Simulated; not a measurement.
Job for the program: R-PBE/def2-TZVPPD on CHN (SMILES C#N) with ghost functions, monomers drawn apart or pushed together. Files ending in .json are basis or fitting sets from the Basis Set Exchange.

Input:
```yaml
crystal:
  periodic: [false, false, false]
  atoms:
    - {symbol: C, position_ang: [0.33629930, 0.29153299, 0.28050844]}
    - {symbol: N, position_ang: [-0.60582657, -0.34621066, 0.13864775]}
    - {symbol: H, position_ang: [1.21049486, 0.88082344, 0.45005079]}
basis:
  gaussian:
    orbitals: def2-TZVPPD.json
    ghost_atoms:
      - {symbol: C, position_ang: [-0.71355674, -0.64121911, 3.37860243]}
      - {symbol: C, position_ang: [0.45453380, 0.18306898, 3.12375200]}
      - {symbol: N, position_ang: [1.37219358, 0.83322460, 2.88407939]}
      - {symbol: H, position_ang: [-1.42529844, -0.10353057, 4.00512584]}
      - {symbol: H, position_ang: [-1.18882543, -0.88918632, 2.42793240]}
      - {symbol: H, position_ang: [-0.42213149, -1.56232814, 3.88344467]}
hamiltonian:
  xc: {name: PBE}
scf: {lower_state_search: off}
```

Q: Give the final energy of this run.

A: -93.3476 hartree.
